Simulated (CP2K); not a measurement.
# CH6BO− (SMILES [BH3-]OC), step by step, part 2 of 2

CP2K 2026.2. Earlier steps stand in the parts before.

## (5) Energy and forces at GFN2-xTB (run 4)

Input file job.inp:

```
&GLOBAL
  PROJECT_NAME job
  RUN_TYPE ENERGY_FORCE
  PRINT_LEVEL MEDIUM
&END GLOBAL
&FORCE_EVAL
  METHOD QUICKSTEP
  &DFT
    CHARGE -1
    &QS
      METHOD XTB
      EPS_DEFAULT 1.0E-10
      &XTB
        GFN_TYPE TBLITE
        &TBLITE
          METHOD GFN2
        &END TBLITE
        CHECK_ATOMIC_CHARGES F
      &END XTB
    &END QS
    &POISSON
      PERIODIC NONE
      POISSON_SOLVER ANALYTIC
    &END POISSON
    &SCF
      SCF_GUESS ATOMIC
      EPS_SCF 1.0E-07
      MAX_SCF 150
      ADDED_MOS 4
      &DIAGONALIZATION
        ALGORITHM STANDARD
      &END DIAGONALIZATION
      &MIXING
        METHOD DIRECT_P_MIXING
        ALPHA 0.4
      &END MIXING
    &END SCF
    &PRINT
      &MOMENTS
        PERIODIC F
        REFERENCE COM
        MAX_MOMENT 1
      &END MOMENTS
      &MO ON
        ENERGIES T
        OCCUPATION_NUMBERS T
        NDIGITS 6
        &EACH
          QS_SCF 0
        &END EACH
        ADD_LAST NUMERIC
      &END MO
      &HIRSHFELD OFF
      &END HIRSHFELD
    &END PRINT
  &END DFT
  &SUBSYS
    &CELL
      ABC 10.6 11.6 11.4
      PERIODIC NONE
    &END CELL
    &COORD
      B     -0.329440     0.906223    -0.831599
      O      0.517090    -0.342777    -0.639459
      C      0.396370    -0.907230     0.670070
      H     -1.521850     0.642303    -0.650029
      H     -0.141690     1.280803    -1.968789
      H      0.011390     1.776363    -0.023679
      H     -0.642260    -1.221920     0.908580
      H      1.043530    -1.799720     0.750960
      H      0.695610    -0.199630     1.472080
    &END COORD
    &TOPOLOGY
      &CENTER_COORDINATES
      &END CENTER_COORDINATES
    &END TOPOLOGY
  &END SUBSYS
  &PRINT
    &FORCES ON
    &END FORCES
  &END PRINT
&END FORCE_EVAL
```

Command:

```bash
$ OMP_NUM_THREADS=1 cp2k.psmp job.inp > job.out
```

Output:

```text
CP2K| version string:                                       CP2K version 2026.2
[...]
 GLOBAL| Method name                                                        CP2K
[...]
 GLOBAL| Run type                                                   ENERGY_FORCE
[...]
                             - Atoms:                                          9
[...]
                             - Spherical basis functions:                     18
[...]
 Number of electrons:                                                         20
[...]
  *** SCF run converged in    13 steps ***
[...]
  Fermi energy:                                                 0.22371241961379
[...]
 ENERGY| Total FORCE_EVAL ( QS ) energy [hartree]            -10.706604351794118
 FORCES| Atomic forces [hartree/bohr]
 FORCES|   Atom     x               y               z               |f|
 FORCES|      1  4.50038123E-04 -1.82603180E-03  2.58902479E-03   3.19999621E-03
 FORCES|      2 -3.00516516E-03 -1.54956509E-02  3.52169310E-02   3.85924661E-02
 FORCES|      3  1.26979510E-03  1.13996411E-02 -2.40776633E-02   2.66701719E-02
 FORCES|      4 -6.05861681E-04  2.77568949E-04 -2.01354605E-04   6.96172805E-04
 FORCES|      5  3.78469460E-04 -4.23821894E-04 -1.95105855E-04   6.00774854E-04
 FORCES|      6 -1.22255365E-04  6.19661415E-04 -3.76632201E-05   6.32728348E-04
 FORCES|      7  3.16109376E-03  2.45946488E-03 -4.28077630E-03   5.86229707E-03
 FORCES|      8 -1.11968010E-03  3.29456146E-03 -3.28839730E-03   4.78762734E-03
 FORCES|      9 -4.06434130E-04 -3.05393243E-04 -5.72499521E-03   5.74752328E-03
 FORCES| Sum     2.43945489E-17 -5.96311195E-18  1.60461922E-16
 FORCES| Total atomic force                                       1.62415150E-16
[...]
```

Run time: 1.3 s. Hardware: 1 thread of Intel Xeon Platinum 8375C at 2.90GHz (Ice Lake), shared host; peak memory 0.19 GiB.

## (6) Energy and forces at GFN2-xTB (run 5)

Input file run.inp:

```
&global
  project run
  run_type ENERGY_FORCE
  print_level MEDIUM
&end global
&force_eval
  method Quickstep
  &dft
    charge -1
    &qs
      method XTB
      eps_default 1.0E-10
      &xtb
        gfn_type TBLITE
        &tblite
          method GFN2
        &end tblite
        check_atomic_charges F
      &end xtb
    &end qs
    ! no periodic images
    &poisson
      periodic NONE
      poisson_solver ANALYTIC
    &end poisson
    ! SCF settings
    &scf
      scf_guess ATOMIC
      eps_scf 1.0E-07
      max_scf 150
      added_mos 4
      &diagonalization
        algorithm STANDARD
      &end diagonalization
      &mixing
        method DIRECT_P_MIXING
        alpha 0.4
      &end mixing
    &end scf
    ! extra output
    &print
      &moments
        periodic F
        reference COM
        max_moment 1
      &end moments
      &mo ON
        energies T
        occupation_numbers T
        ndigits 6
        &each
          qs_scf 0
        &end each
        add_last NUMERIC
      &end mo
      &hirshfeld OFF
      &end hirshfeld
    &end print
  &end dft
  ! structure
  &subsys
    ! vacuum box
    &cell
      abc 10.6 11.6 11.5
      periodic NONE
    &end cell
    &coord
      B     -0.323696     0.933083    -0.893914
      O      0.522834    -0.315917    -0.701774
      C      0.396370    -0.907230     0.670070
      H     -1.516106     0.669163    -0.712344
      H     -0.135946     1.307663    -2.031104
      H      0.017134     1.803223    -0.085994
      H     -0.642260    -1.221920     0.908580
      H      1.043530    -1.799720     0.750960
      H      0.695610    -0.199630     1.472080
    &end coord
    &topology
      &center_coordinates
      &end center_coordinates
    &end topology
  &end subsys
  &print
    &forces ON
    &end forces
  &end print
&end force_eval
```

Command:

```bash
$ OMP_NUM_THREADS=1 cp2k.psmp -i run.inp > run.out 2>&1
```

Output:

```text
CP2K| version string:                                       CP2K version 2026.2
[...]
 GLOBAL| Method name                                                        CP2K
[...]
 GLOBAL| Run type                                                   ENERGY_FORCE
[...]
                             - Atoms:                                          9
[...]
                             - Spherical basis functions:                     18
[...]
 Number of electrons:                                                         20
[...]
  *** SCF run converged in    13 steps ***
[...]
  Fermi energy:                                                 0.15370551126270
[...]
 ENERGY| Total FORCE_EVAL ( QS ) energy [hartree]            -10.699420321605430
 FORCES| Atomic forces [hartree/bohr]
 FORCES|   Atom     x               y               z               |f|
 FORCES|      1  7.95245889E-04 -3.50243820E-03  4.81689748E-03   6.00849321E-03
 FORCES|      2 -5.25521222E-03 -2.54279530E-02  5.84833312E-02   6.39882651E-02
 FORCES|      3  1.95385030E-03  1.84896303E-02 -3.85694725E-02   4.28169146E-02
 FORCES|      4 -9.79445445E-04  5.54461517E-04 -3.85472292E-04   1.18967636E-03
 FORCES|      5  7.88553859E-04 -9.06835008E-04 -3.20877404E-04   1.24383650E-03
 FORCES|      6 -2.13043606E-04  1.11531016E-03 -1.07715697E-04   1.14057310E-03
 FORCES|      7  5.57814838E-03  4.31170079E-03 -7.70198324E-03   1.04416018E-02
 FORCES|      8 -1.96200658E-03  5.87514640E-03 -5.94320459E-03   8.58420036E-03
 FORCES|      9 -7.06090576E-04 -5.09022998E-04 -1.02715029E-02   1.03083190E-02
 FORCES| Sum     1.33682128E-16 -5.08490819E-17  1.21430643E-17
 FORCES| Total atomic force                                       1.43540916E-16
[...]
```

Run time: 1.2 s. Hardware: 1 thread of Intel Xeon Platinum 8375C at 2.90GHz (Ice Lake), shared host; peak memory 0.19 GiB.

## (7) Energy and forces at GFN2-xTB (run 6)

Input file qs.inp:

```
&FORCE_EVAL
  METHOD Quickstep
  &DFT
    CHARGE -1
    MULTIPLICITY 1
    &QS
      METHOD XTB
      EPS_DEFAULT 1.0E-10
      &XTB
        GFN_TYPE TBLITE
        &TBLITE
          METHOD GFN2
        &END
        CHECK_ATOMIC_CHARGES F
      &END
    &END
    &POISSON
      PERIODIC NONE
      POISSON_SOLVER ANALYTIC
    &END
    &SCF
      SCF_GUESS ATOMIC
      EPS_SCF 1.0E-07
      MAX_SCF 150
      ADDED_MOS 4
      &DIAGONALIZATION
        ALGORITHM STANDARD
      &END
      &MIXING
        METHOD DIRECT_P_MIXING
        ALPHA 0.4
      &END
    &END
    &PRINT
      &MOMENTS
        PERIODIC F
        REFERENCE COM
        MAX_MOMENT 1
      &END
      &MO ON
        ENERGIES T
        OCCUPATION_NUMBERS T
        NDIGITS 6
        &EACH
          QS_SCF 0
        &END
        ADD_LAST NUMERIC
      &END
      &HIRSHFELD OFF
      &END
    &END
  &END
  &SUBSYS
    &CELL
      ABC [angstrom] 10.5 11.7 11.6
      PERIODIC NONE
    &END
    &COORD
      B     -0.312198     0.986843    -1.018635
      O      0.534332    -0.262157    -0.826495
      C      0.396370    -0.907230     0.670070
      H     -1.504608     0.722923    -0.837065
      H     -0.124448     1.361423    -2.155825
      H      0.028632     1.856983    -0.210715
      H     -0.642260    -1.221920     0.908580
      H      1.043530    -1.799720     0.750960
      H      0.695610    -0.199630     1.472080
    &END
    &TOPOLOGY
      &CENTER_COORDINATES
      &END
    &END
  &END
  &PRINT
    &FORCES ON
    &END
  &END
&END

&GLOBAL
  PROJECT_NAME qs
  RUN_TYPE ENERGY_FORCE
  PRINT_LEVEL MEDIUM
&END
```

Command:

```bash
$ OMP_NUM_THREADS=1 cp2k.psmp qs.inp > qs.out
```

Output:

```text
CP2K| version string:                                       CP2K version 2026.2
[...]
 GLOBAL| Method name                                                        CP2K
[...]
 GLOBAL| Run type                                                   ENERGY_FORCE
[...]
                             - Atoms:                                          9
[...]
                             - Spherical basis functions:                     18
[...]
 Number of electrons:                                                         20
[...]
  *** SCF run converged in    13 steps ***
[...]
  Fermi energy:                                                 0.04316955192712
[...]
 ENERGY| Total FORCE_EVAL ( QS ) energy [hartree]            -10.677344468226684
 FORCES| Atomic forces [hartree/bohr]
 FORCES|   Atom     x               y               z               |f|
 FORCES|      1  1.39843795E-03 -6.49527731E-03  8.81595125E-03   1.10392596E-02
 FORCES|      2 -8.35516430E-03 -3.45051323E-02  8.22438992E-02   8.95794166E-02
 FORCES|      3  2.23787082E-03  2.45963042E-02 -5.03496723E-02   5.60809749E-02
 FORCES|      4 -1.36454746E-03  1.01767072E-03 -8.30759644E-04   1.89415021E-03
 FORCES|      5  1.64869348E-03 -1.96395418E-03 -5.07570815E-04   2.61398820E-03
 FORCES|      6 -3.39100082E-04  1.78304025E-03 -4.49314496E-04   1.86978740E-03
 FORCES|      7  8.80225948E-03  6.83939200E-03 -1.25693241E-02   1.68001477E-02
 FORCES|      8 -3.01794903E-03  9.37965387E-03 -9.75524196E-03   1.38654487E-02
 FORCES|      9 -1.01050086E-03 -6.51697242E-04 -1.65979671E-02   1.66414643E-02
 FORCES| Sum     7.22078647E-17 -4.11996826E-17 -2.42861287E-17
 FORCES| Total atomic force                                       8.66095007E-17
[...]
```

Wall time 1.1 s (1 thread of Intel Xeon Platinum 8375C at 2.90GHz (Ice Lake), shared host); peak memory 0.19 GiB.

## (8) Summary of results

This closing draws on all 2 parts.

```
                                 quantity         value
            run 1, GFN2-xTB: total energy  -10.69246 Eh
             run 1, GFN2-xTB: HOMO energy      -4.26 eV
             run 1, GFN2-xTB: LUMO energy       8.38 eV
           run 1, GFN2-xTB: HOMO–LUMO gap      12.64 eV
run 1, GFN2-xTB: largest force on an atom    7.461 eV/Å
            run 2, GFN2-xTB: total energy  -10.70574 Eh
             run 2, GFN2-xTB: HOMO energy      -4.18 eV
             run 2, GFN2-xTB: LUMO energy       8.34 eV
           run 2, GFN2-xTB: HOMO–LUMO gap      12.52 eV
run 2, GFN2-xTB: largest force on an atom    2.989 eV/Å
            run 3, GFN2-xTB: total energy  -10.70942 Eh
             run 3, GFN2-xTB: HOMO energy      -4.11 eV
             run 3, GFN2-xTB: LUMO energy       8.25 eV
           run 3, GFN2-xTB: HOMO–LUMO gap      12.36 eV
run 3, GFN2-xTB: largest force on an atom    0.011 eV/Å
            run 4, GFN2-xTB: total energy  -10.70660 Eh
             run 4, GFN2-xTB: HOMO energy      -4.06 eV
             run 4, GFN2-xTB: LUMO energy       6.98 eV
           run 4, GFN2-xTB: HOMO–LUMO gap      11.04 eV
run 4, GFN2-xTB: largest force on an atom    1.985 eV/Å
            run 5, GFN2-xTB: total energy  -10.69942 Eh
             run 5, GFN2-xTB: HOMO energy      -4.01 eV
             run 5, GFN2-xTB: LUMO energy       5.08 eV
           run 5, GFN2-xTB: HOMO–LUMO gap       9.09 eV
run 5, GFN2-xTB: largest force on an atom    3.290 eV/Å
            run 6, GFN2-xTB: total energy  -10.67734 Eh
```
